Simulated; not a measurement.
Input for the program: R-CCSD(T)/aug-cc-pV(D+d)Z on H2S (SMILES S) with ghost functions, monomers drawn apart or pushed together. Files ending in .json are basis or fitting sets from the Basis Set Exchange.

Input:
```yaml
crystal:
  periodic: [false, false, false]
  atoms:
    - {symbol: S, position_ang: [0.83244037, -1.80802853, 3.86394429]}
    - {symbol: H, position_ang: [0.25432575, -1.00340482, 4.77155048]}
    - {symbol: H, position_ang: [-0.28641981, -2.53380890, 3.70030706]}
basis:
  gaussian:
    orbitals: aug-cc-pV_D+d_Z.json
    ghost_atoms:
      - {symbol: F, position_ang: [-0.32197108, 1.22989124, 0.10261259]}
      - {symbol: H, position_ang: [-0.03851373, 0.65189799, 0.78659770]}
magnetization: {spin_polarized: false}
correlation: {method: ccsd_t, electrons: outside_noble_gas}
scf: {lower_state_search: off}
```

The log:

```
WARN dft: RAYON_NUM_THREADS=2 ignored (pool sized by the plan → 2); use --threads N
Functional definition: HF
these checks for a lower state are left out or cut short: stability, starts, cluster_reference, orbital_swaps, neighbouring_geometries, increment
integrals: 0.06 GiB planned
693 factors; integrals over basis functions are off by at most 9.6e-4 eV
mean field: 0.12 GiB planned
mean field evaluation 1: about -10848.6726 eV, gradient 1.1e1 eV
mean field evaluation 2: about -10848.6725 eV, gradient 1.1e1 eV
mean field evaluation 4: about -10849.2278 eV, gradient 1.3e0 eV
mean field evaluation 8: about -10849.2405 eV, gradient 4.8e-4 eV
mean field -10849.24047706 eV, -398.7022336525 hartree, gradient 1.5e-6 eV, S^2 0.000000; 0 other end points of the search recorded, 0 dependent functions left out
5 core orbitals not correlated
reference -10849.24047706 eV, -398.7022336525 hartree; 4, 4 occupied and 73, 73 virtual orbitals, 693 factors
second order -4.26420458 eV of doubles, -0.00000000 eV of singles
coupled cluster: 0.20 GiB planned
cycle   1  -4.74801745 eV  change   -4.8e-1 eV  update   4.9e-2
cycle   2  -4.90449704 eV  change   -1.6e-1 eV  update   1.6e-2
cycle   3  -4.91436895 eV  change   -9.9e-3 eV  update   3.8e-3
cycle   4  -4.91393654 eV  change    4.3e-4 eV  update   1.0e-3
cycle   5  -4.91356036 eV  change    3.8e-4 eV  update   2.7e-4
cycle   6  -4.91351296 eV  change    4.7e-5 eV  update   8.0e-5
cycle   7  -4.91351680 eV  change   -3.8e-6 eV  update   2.8e-5
cycle   8  -4.91351823 eV  change   -1.4e-6 eV  update   1.0e-5
cycle   9  -4.91351607 eV  change    2.2e-6 eV  update   3.5e-6
perturbative correction -0.14139277 eV, -0.0051960885 hartree
Total energy: -10854.29538590 eV, -398.8879981261 hartree
Checks for a lower state left out: stability, starts, cluster_reference, orbital_swaps, neighbouring_geometries, increment
```

Self-consistency was reached.

Cost: roughly 1.6 core-seconds.
